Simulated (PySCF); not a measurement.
Lewis adducts of In(CH3)3. Isolated molecules, 0 K electronic values unless said otherwise. One relaxed conformer stands for each flexible species; it need not be the lowest. Strings in code marks are SMILES.

Computed with ωB97X-D3(BJ)/def2-TZVP // B3LYP-D3(BJ)/def2-SVP in PySCF. All candidates: neutral, multiplicity 1. Delta-SCF ions had no search for a lower state. 

HOMO–LUMO gap: 13.47 eV
vertical ionisation energy (Delta-SCF): 10.98 eV
HOMO: -10.51 eV

Which member has these values?
A) `CSC`
B) [In(CH3)3(H2O)]
C) `CO`
D) `O`

C, `CO`. The others give `O`: 14.30 eV, 12.70 eV, -11.61 eV; [In(CH3)3(H2O)]: 10.34 eV, 8.74 eV, -8.97 eV; `CSC`: 11.70 eV, 8.75 eV, -8.72 eV
